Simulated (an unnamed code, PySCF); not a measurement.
System: silicon monoxide, SiO (charge 0, singlet). SMILES: [O+]#[Si-]
Geometry: optimised at B3LYP-D3(BJ)/def2-TZVP (unnamed code).

Quantity: vertical triplet-singlet gap (E(triplet) - E(singlet); each state is the SCF solution reached for its spin), in kcal/mol. Frozen core in correlated methods unless marked; unrestricted references for open shells; no spin-orbit coupling. Non-relativistic. CBS(X,Y): correlation extrapolated as X^-3; Hartree-Fock from the larger set.

```
level                                         program  vertical triplet-singlet gap (kcal/mol)
--------------------------------------------  -------  ---------------------------------------
M06-2X/def2-TZVPD                               PySCF                                     96.9
MP2/def2-SVPD                                 unnamed                                     98.1
MP2/CBS(aug-cc-pV(T+d)Z,aug-cc-pV(Q+d)Z)      unnamed                                     99.2
SCS-MP2/def2-SVPD                             unnamed                                    100.6
SCS-MP2/aug-cc-pV(Q+d)Z                       unnamed                                      ___
CCSD/aug-cc-pV(Q+d)Z                          unnamed                                      ___
CCSD(T)/def2-TZVPPD                           unnamed                                     97.2
CCSD(T)/CBS(aug-cc-pV(T+d)Z,aug-cc-pV(Q+d)Z)  unnamed                                     97.6
```

Fill in the missing entries.


- SCS-MP2/aug-cc-pV(Q+d)Z, vertical triplet-singlet gap (kcal/mol): 101.8
- CCSD/aug-cc-pV(Q+d)Z, vertical triplet-singlet gap (kcal/mol): 97.0
